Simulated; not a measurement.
A run for the program: R-BLYP/def2-TZVPPD on C2H6O (SMILES COC) with ghost functions. Files ending in .json are basis or fitting sets from the Basis Set Exchange.

Input:
```yaml
crystal:
  periodic: [false, false, false]
  atoms:
    - {symbol: C, position_ang: [0.49009760, 0.88871633, 4.34295189]}
    - {symbol: O, position_ang: [0.10387577, -0.35033620, 3.78907663]}
    - {symbol: C, position_ang: [-1.24053790, -0.67395471, 4.07008815]}
    - {symbol: H, position_ang: [0.39971938, 0.88131662, 5.43649619]}
    - {symbol: H, position_ang: [-0.12061808, 1.71018401, 3.94680576]}
    - {symbol: H, position_ang: [1.53085872, 1.05617874, 4.07119818]}
    - {symbol: H, position_ang: [-1.41279056, -0.75527303, 5.15072972]}
    - {symbol: H, position_ang: [-1.44876298, -1.63422560, 3.60140943]}
    - {symbol: H, position_ang: [-1.92582565, 0.08020122, 3.66217862]}
basis:
  gaussian:
    orbitals: def2-TZVPPD.json
    ghost_atoms:
      - {symbol: Ge, position_ang: [0.27547518, 0.00490883, 0.66784385]}
      - {symbol: H, position_ang: [-0.18959325, -1.42929282, 0.94692738]}
      - {symbol: H, position_ang: [-0.71870537, 1.01108193, 1.26634658]}
      - {symbol: H, position_ang: [0.31993744, 0.22169733, -0.85822817]}
      - {symbol: H, position_ang: [1.67846245, 0.24257032, 1.23903619]}
hamiltonian:
  xc: {name: BLYP}
scf: {lower_state_search: off}
```

What total energy does the run end on?

-155.0283 hartree.

How many basis functions does it have, and what does it roughly cost on one machine?

338 functions; around 7 core-seconds (rough).
